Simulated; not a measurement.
Geometry (Å), basis def2-TZVP:
```xyz
3

S      0.00000     0.00000    -1.55271
C      0.00000     0.00000     0.00000
S      0.00000     0.00000     1.55271
```

Output of a run of the program:

```
Functional definition: PBE0
integrals: 0.03 GiB planned
722 factors; their error is unknown
mean field: 0.29 GiB planned
mean field evaluation 1: about -22697.5347 eV, gradient 3.1e1 eV
mean field evaluation 2: about -22691.0221 eV, gradient 5.7e1 eV
mean field evaluation 4: about -22699.8441 eV, gradient 1.2e0 eV
mean field evaluation 8: about -22699.8992 eV, gradient 1.4e-1 eV
mean field evaluation 16: about -22699.8992 eV, gradient 1.7e-5 eV
mean field -22699.89918293 eV, -834.2059084284 hartree, gradient 1.7e-5 eV, S^2 0.000000; 0 other end points of the search recorded, 0 dependent functions left out
the calculation of the forces begins
reference -22699.89920286 eV, -834.2059091607 hartree; 19, 19 occupied and 86, 86 virtual orbitals, 722 factors
relax step   1: F+E_penalty+E_count = -22699.89918293 eV  Δ(F+E_penalty+E_count) = +0.000e0 eV  max|allowed force component| = 2.373e-1 eV/Å  Δτ_max = 0.0000 Å  (26 SCF iters, accepted)
these checks for a lower state are left out or cut short: starts, cluster_reference, orbital_swaps, neighbouring_geometries, increment
integrals: 0.03 GiB planned
722 factors; their error is unknown
mean field: 0.29 GiB planned
mean field -22699.89999539 eV, -834.2059382856 hartree, gradient 1.4e-5 eV, S^2 0.000000; 0 other end points of the search recorded, 0 dependent functions left out
the calculation of the forces begins
reference -22699.90001531 eV, -834.2059390176 hartree; 19, 19 occupied and 86, 86 virtual orbitals, 722 factors
relax step   2: F+E_penalty+E_count = -22699.89999539 eV  Δ(F+E_penalty+E_count) = -8.125e-4 eV  max|allowed force component| = 1.061e-1 eV/Å  Δτ_max = 0.0024 Å  (31 SCF iters, accepted)
these checks for a lower state are left out or cut short: starts, cluster_reference, orbital_swaps, neighbouring_geometries, increment
integrals: 0.03 GiB planned
722 factors; their error is unknown
mean field: 0.29 GiB planned
mean field evaluation 32: about -22699.9002 eV, gradient 1.3e-5 eV
mean field -22699.90019626 eV, -834.2059456677 hartree, gradient 1.3e-5 eV, S^2 0.000000; 0 other end points of the search recorded, 0 dependent functions left out
the calculation of the forces begins
reference -22699.90021618 eV, -834.2059463996 hartree; 19, 19 occupied and 86, 86 virtual orbitals, 722 factors
relax step   3: F+E_penalty+E_count = -22699.90019626 eV  Δ(F+E_penalty+E_count) = -2.009e-4 eV  max|allowed force component| = 8.406e-4 eV/Å  Δτ_max = 0.0019 Å  (31 SCF iters, accepted)
integrals: 0.03 GiB planned
722 factors; their error is unknown
mean field: 0.29 GiB planned
mean field -22699.90019626 eV, -834.2059456677 hartree, gradient 1.5e-5 eV, S^2 0.000000; 1 other end points of the search recorded, 0 dependent functions left out
the calculation of the forces begins
reference -22699.90021618 eV, -834.2059463996 hartree; 19, 19 occupied and 86, 86 virtual orbitals, 722 factors
Total energy: -22699.90021618 eV, -834.2059463996 hartree
Atom 0 at     0.000000    -0.000000    -1.548440 Å, force    -0.000000    -0.000000    -0.000841 eV/Å
Atom 1 at    -0.000000     0.000000     0.000000 Å, force     0.000000     0.000000     0.000000 eV/Å
Atom 2 at     0.000000    -0.000000     1.548440 Å, force    -0.000000    -0.000000     0.000841 eV/Å
Dipole moment:    -0.000000    -0.000000     0.000000 e Å
```

### Question
Write an input that produces this run.

### Answer
Several could match; the one computed here: 
Input:
```yaml
crystal:
  periodic: [false, false, false]
  atoms:
    - {symbol: S, position_ang: [-0.00000000, -0.00000000, -1.55270816]}
    - {symbol: C, position_ang: [0.00000000, 0.00000000, 0.00000000]}
    - {symbol: S, position_ang: [0.00000000, 0.00000000, 1.55270816]}
basis:
  gaussian:
    orbitals: def2-TZVP
hamiltonian:
  xc: {name: PBE0}
relax: {f_tol: 0.003, max_steps: 100}
```
